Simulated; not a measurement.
**HC–B–Si⁺, doublet: reading a ladder of total energies**

Geometry: that of the HC–B–Si, singlet, kept fixed.

```xyz
4

C     0.0000    0.0000    0.8627
B     0.0000    0.0000   -0.4752
Si    0.0000    0.0000   -2.3227
H     0.0000    0.0000    1.9352
```

Basis cc-pVDZ. Correlated methods freeze the noble-gas cores, which leaves 11 electrons in 44 orbitals. R marks a restricted (for open shells ROHF) determinant.

Full CI isn't at hand for all of this; RCCSDT(Q) serves as the reference, and is uncertain by about the last step of the cluster series.

Runs differ by some tens of microhartree through their thresholds and, for an open shell, their frozen cores, so steps under 0.03 kcal/mol mean nothing.

```
    level  total energy (hartree)
      RHF             -351.615868
     RMP2             -351.848783
    RCCSD             -351.888461
 RCCSD(T)             -351.901101
   RCCSDT             -351.903022
RCCSDT(Q)             -351.904329
```

Problem. What is the correlation energy at RCCSDT(Q), and what share of it do RMP2 and RCCSDT recover?

Solution. E(corr) = -351.904329 − (-351.615868) = -0.288461 hartree = -7.849 eV. RMP2: -0.232915 / -0.288461 = 80.74 %. RCCSDT: -0.287154 / -0.288461 = 99.55 %.

Problem. By how many kcal/mol does RCCSD(T) miss RCCSDT(Q) (1 hartree = 627.509 kcal/mol), and which steps make up the rest?

Solution. -351.901101 − (-351.904329) = 0.003228 hartree = 2.03 kcal/mol. Steps: RCCSDT − RCCSD(T) = -1.21, RCCSDT(Q) − RCCSDT = -0.82 kcal/mol. Differences between like states or geometries often cancel part of this.

Timing: 93 timed runs behind this (inputs of 4 atoms) took 0.69 s to 2.1 min of wall time each (median 9.5 s), on one thread of Arm Neoverse V2. For example: CCSD(T)/cc-pVDZ (10 runs), 1.5 to 20 s each; CCSDT(Q)/cc-pVDZ (10 runs), 14 s to 2.1 min each. Launch command: `dft run in.yaml --threads 1 --pin off --events-out ev --progress --plain --max-ram 2393MiB`. Each time covers all that its run computed. The hosts were shared, so the times are rough. The program was a development build.
